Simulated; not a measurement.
Job for the program: R-CCSD(T)/aug-cc-pVDZ on NH3 (SMILES N) with ghost functions, monomers drawn apart or pushed together.

Input:
```yaml
crystal:
  periodic: [false, false, false]
  atoms:
    - {symbol: N, position_ang: [-0.02761160, -0.09532381, 0.64327986]}
    - {symbol: H, position_ang: [0.65504430, 0.24667522, 1.31115156]}
    - {symbol: H, position_ang: [0.41783056, -0.82509455, 0.09884847]}
    - {symbol: H, position_ang: [-0.24275256, 0.66623092, 0.00995532]}
basis:
  gaussian:
    orbitals: aug-cc-pVDZ
    ghost_atoms:
      - {symbol: C, position_ang: [-0.99162747, -0.33225838, 4.26450693]}
      - {symbol: C, position_ang: [0.11012341, 0.18456725, 4.76620452]}
      - {symbol: F, position_ang: [1.13271157, 0.60116086, 3.97658824]}
      - {symbol: H, position_ang: [-1.12764099, -0.44675609, 3.19599549]}
      - {symbol: H, position_ang: [-1.77229378, -0.64652896, 4.94216200]}
      - {symbol: H, position_ang: [0.33782973, 0.33874308, 5.81241860]}
magnetization: {spin_polarized: false}
correlation: {method: ccsd_t, electrons: outside_noble_gas}
scf: {lower_state_search: off}
```

The log:

```
WARN dft: RAYON_NUM_THREADS=2 ignored (pool sized by the plan → 2); use --threads N
Functional definition: HF
these checks for a lower state are left out or cut short: stability, starts, cluster_reference, orbital_swaps, neighbouring_geometries, increment
integrals: 0.32 GiB planned
1110 factors; integrals over basis functions are off by at most 9.3e-4 eV
mean field: 0.26 GiB planned
mean field evaluation 1: about -1527.4426 eV, gradient 3.1e1 eV
mean field evaluation 2: about -1527.4423 eV, gradient 3.1e1 eV
mean field evaluation 4: about -1529.4191 eV, gradient 1.6e0 eV
mean field evaluation 8: about -1529.4307 eV, gradient 6.5e-4 eV
mean field -1529.43067745 eV, -56.2055407110 hartree, gradient 2.6e-6 eV, S^2 0.000000; 0 other end points of the search recorded, 0 dependent functions left out
1 core orbitals not correlated
reference -1529.43067745 eV, -56.2055407110 hartree; 4, 4 occupied and 141, 141 virtual orbitals, 1110 factors
second order -5.43651474 eV of doubles, -0.00000000 eV of singles
coupled cluster: 0.94 GiB planned
cycle   1  -5.69393853 eV  change   -2.6e-1 eV  update   4.4e-2
cycle   2  -5.81956104 eV  change   -1.3e-1 eV  update   1.3e-2
cycle   3  -5.84511217 eV  change   -2.6e-2 eV  update   5.5e-3
cycle   4  -5.84440935 eV  change    7.0e-4 eV  update   1.3e-3
cycle   5  -5.84434796 eV  change    6.1e-5 eV  update   5.1e-4
cycle   6  -5.84436534 eV  change   -1.7e-5 eV  update   1.6e-4
cycle   7  -5.84432340 eV  change    4.2e-5 eV  update   6.4e-5
cycle   8  -5.84431108 eV  change    1.2e-5 eV  update   2.7e-5
cycle   9  -5.84431054 eV  change    5.4e-7 eV  update   1.1e-5
cycle  10  -5.84430946 eV  change    1.1e-6 eV  update   3.8e-6
perturbative correction -0.14993550 eV, -0.0055100280 hartree
Total energy: -1535.42492241 eV, -56.4258251503 hartree
Checks for a lower state left out: stability, starts, cluster_reference, orbital_swaps, neighbouring_geometries, increment
```

Self-consistency was reached.

Cost: about 6 core-seconds (a rough figure).
